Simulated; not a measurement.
# C₂H radical: geometry optimisation

The task: find the minimum of C₂H radical nearest to the start.

Computed with an electronic-structure code. Level: UKS PBE0-D4/def2-TZVP.

## (1) The system as given

SMILES `[C]#C`, 3 atoms, charge 0, spin multiplicity 2.

Atoms are counted from 1 here; the program's logs count them from 0.

Bond lengths: C1–C2 1.224 Å, C2–H3 1.083 Å. Angles: C1–C2–H3 179.9°.

As a file:

```
C     0.6268    0.8921    0.4433
C    -0.0251   -0.0356   -0.0172
H    -0.6017   -0.8565   -0.4261
```

## (2) Relaxation

File input.yaml:

```yaml
crystal:
  periodic: [false, false, false]
  atoms:
    - { symbol: C, position_ang: [0.626783, 0.892144, 0.443347] }
    - { symbol: C, position_ang: [-0.025089, -0.035646, -0.017214] }
    - { symbol: H, position_ang: [-0.601694, -0.856498, -0.426143] }
magnetization:
  spin_polarized: true
  initial_magnetization: 1
basis:
  gaussian: { orbitals: def2-TZVP }
hamiltonian:
  xc: pbe0
  dispersion: d4
output:
  forces: true
relax:
  f_tol: 0.003
  max_steps: 120
```

Launch:

```
$ dft run input.yaml --threads 1 --pin off --max-ram 2560MiB --backend cpu --events-out ev --progress --plain --runs-dir out
```

Standard output:

```text
Warning: RAYON_NUM_THREADS=1 ignored (pool sized by the plan → 1); use --threads N
The last accepted step is kept in <dir> (removed where the run ends without a failure and the disk answers)
Engine: dft, aarch64-unknown-linux-gnu
Functional definition: PBE0
  parameter a = 0.25
  parameter kappa = 0.804
  parameter beta = 0.06672455060314922
  exchange = (1 - a)*pbe_x(kappa = kappa, mu = beta*pi^2/3) + a*exact_x
  correlation = pbe_c(beta = beta)
404 factors; their error is unknown
mean field evaluation 1: about -2079.1291 eV, gradient 2.7e1 eV
mean field evaluation 2: about -2076.6064 eV, gradient 3.4e1 eV
mean field evaluation 4: about -2082.5926 eV, gradient 1.2e0 eV
mean field evaluation 8: about -2082.6218 eV, gradient 2.0e-1 eV
mean field evaluation 16: about -2082.6220 eV, gradient 5.6e-5 eV
mean field -2082.62203890 eV, -76.5349482778 hartree, gradient 6.6e-6 eV, S^2 0.792280; 2 other end points of the search recorded, 0 dependent functions left out
the calculation of the forces begins
reference -2082.62205913 eV, -76.5349490211 hartree; 7, 6 occupied and 61, 62 virtual orbitals, 404 factors
relax step   1: F+E_penalty+E_count = -2082.64010421 eV  Δ(F+E_penalty+E_count) = +0.000e0 eV  max|allowed force component| = 1.746e0 eV/Å  Δτ_max = 0.0000 Å  (66 SCF iters, accepted)
these checks for a lower state are left out or cut short: starts, cluster_reference, orbital_swaps, neighbouring_geometries, increment
404 factors; their error is unknown
mean field evaluation 32: about -2082.6386 eV, gradient 1.9e0 eV
mean field -2082.65513788 eV, -76.5361646427 hartree, gradient 9.5e-6 eV, S^2 0.786341; 0 other end points of the search recorded, 0 dependent functions left out
the calculation of the forces begins
reference -2082.65515798 eV, -76.5361653815 hartree; 7, 6 occupied and 61, 62 virtual orbitals, 404 factors
relax step   2: F+E_penalty+E_count = -2082.67321275 eV  Δ(F+E_penalty+E_count) = -3.311e-2 eV  max|allowed force component| = 1.213e-1 eV/Å  Δτ_max = 0.0200 Å  (42 SCF iters, accepted)
these checks for a lower state are left out or cut short: starts, cluster_reference, orbital_swaps, neighbouring_geometries, increment
404 factors; their error is unknown
mean field -2082.65546962 eV, -76.5361768341 hartree, gradient 2.5e-5 eV, S^2 0.786280; 0 other end points of the search recorded, 0 dependent functions left out
the calculation of the forces begins
reference -2082.65548972 eV, -76.5361775727 hartree; 7, 6 occupied and 61, 62 virtual orbitals, 404 factors
relax step   3: F+E_penalty+E_count = -2082.67354418 eV  Δ(F+E_penalty+E_count) = -3.314e-4 eV  max|allowed force component| = 1.863e-3 eV/Å  Δτ_max = 0.0028 Å  (38 SCF iters, accepted)
404 factors; their error is unknown
mean field evaluation 64: about -2082.6555 eV, gradient 3.0e-3 eV
mean field -2082.65546962 eV, -76.5361768341 hartree, gradient 2.5e-5 eV, S^2 0.786280; 3 other end points of the search recorded, 0 dependent functions left out
the calculation of the forces begins
reference -2082.65548972 eV, -76.5361775727 hartree; 7, 6 occupied and 61, 62 virtual orbitals, 404 factors
Total energy: -2082.67356428 eV, -76.5368418004 hartree
Atom 0 at     0.615303     0.875806     0.435251 Å, force     0.001242     0.001863     0.001656 eV/Å
Atom 1 at    -0.023938    -0.034014    -0.016459 Å, force    -0.000171    -0.000444    -0.001772 eV/Å
Atom 2 at    -0.591365    -0.841792    -0.418802 Å, force    -0.001071    -0.001419     0.000116 eV/Å
Dipole moment:    -0.086201    -0.122700    -0.061012 e Å
```

Wall time 4.7 s (1 thread of Arm Neoverse V1, shared host); peak memory 0.1 GiB.

Step by step:

```
step  energy from step 1 (eV)  largest force component (eV/Å)
   1                   0.0000                          1.7460
   2                  -0.0331                          0.1213
   3                  -0.0334                          0.0019
```

Bonds that changed most:

```csv
bond,before (Å),after (Å),change (Å)
C1–C2,1.224,1.200,-0.024
C2–H3,1.083,1.066,-0.017
```

## (3) What came out

| quantity | value |
| --- | --- |
| energy gained | 0.0334 eV |
| root mean square move | 0.017 Å |
| dipole moment | 0.78 D |

**Reading.** Bond lengths: C1–C2 1.200 Å, C2–H3 1.066 Å. Angles: C1–C2–H3 179.9°. No frequencies were computed here.
